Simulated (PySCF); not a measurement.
Constitutional and geometric isomers with formula C4H8. All species are isolated molecules in the gas phase. One relaxed conformer stands for each flexible species; it need not be the lowest. Strings in code marks are SMILES.

Calculation: CAM-B3LYP-D3(BJ)/def2-TZVP (PySCF 2.14.0). Excitations are Tamm–Dancoff values on a coarser integration grid. The basis has no diffuse functions, so Rydberg states are missing or too high.

| species | S1 oscillator strength | T1 excitation (TDA) (eV) |
|---|---|---|
| `CC1CC1` | 0.013 | 8.04 |
| `CC(=C)C` | (withheld) | 4.44 |
| `C/C=C\C` | 0.000 | (withheld) |
| `C1CCC1` | 0.037 | 8.51 |

Question: Fill in the missing entries.

Answer: 
- `CC(=C)C`, S1 oscillator strength: 0.001
- `C/C=C\C`, T1 excitation (TDA) (eV): 4.48
